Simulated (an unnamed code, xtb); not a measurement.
PBE against CCSD(T) for water, multiplicity 1. Each level is taken at its own relaxed geometries (xtb for GFN1-xTB, GFN2-xTB; the unnamed code for the rest; where no basis is named, def2-TZVP; correlated levels with the program's default frozen cores; DFT functionals carry a dispersion term only where D3 is named; B3LYP without a tag has the VWN-RPA local term).

The structure compared is the lowest at CCSD(T) among those that both levels reach and that pass the checks made (modes over 15 cm⁻¹, clear bonding, no singlet with degenerate open orbitals and, where defined, T1 under 0.022 for singlets or 0.03 for open shells and <S²> within 0.1 of the pure value). Its geometry at PBE:

```xyz
3

O     -0.0609     0.3919     0.0218
H     -0.7271    -0.3139    -0.0080
H      0.7880    -0.0782    -0.0138
```
Charge 0, spin multiplicity 1.

| quantity | GFN1-xTB | GFN2-xTB | BLYP/6-31G* | B3LYP/6-31G* | HF/STO-3G | HF | PBE | CCSD(T) |
|---|---|---|---|---|---|---|---|---|
| mean O–H bond (Å) | 0.958 | 0.959 | 0.980 | 0.969 | 0.989 | 0.942 | 0.971 | [?] |
| highest mode (cm⁻¹) | 3787 | 3651 | 3690 | 3849 | 4391 | 4212 | 3800 | [?] |
| harmonic zero-point energy (kcal/mol) | 12.72 | 12.63 | 12.78 | 13.28 | 15.30 | 14.38 | 12.97 | [?] |

Q: Estimate the withheld CCSD(T) values from the levels shown.

A: 
- mean O–H bond (Å), CCSD(T): 0.963
- highest mode (cm⁻¹), CCSD(T): 3912
- harmonic zero-point energy (kcal/mol), CCSD(T): 13.36

PBE − CCSD(T): mean O–H bond (Å) +0.008; highest mode (cm⁻¹) -112; harmonic zero-point energy (kcal/mol) -0.38.

The ab initio and DFT runs are restricted. Only some starts were tried; other isomers or loose complexes may lie lower. Modes are matched by rank, not by symmetry. 

CCSD(T) is a level with limits of its own, so these are differences from it and not errors. Differences are taken before rounding.
Bonds are judged by distance (1.2 times the sum of covalent radii, 1.32 for bridging hydrogen, 1.5 where pieces are held stiffly; atoms across a flat four-ring of two O, N, S or halogen bridges, and doubly bridged s-block atoms, are not joined).
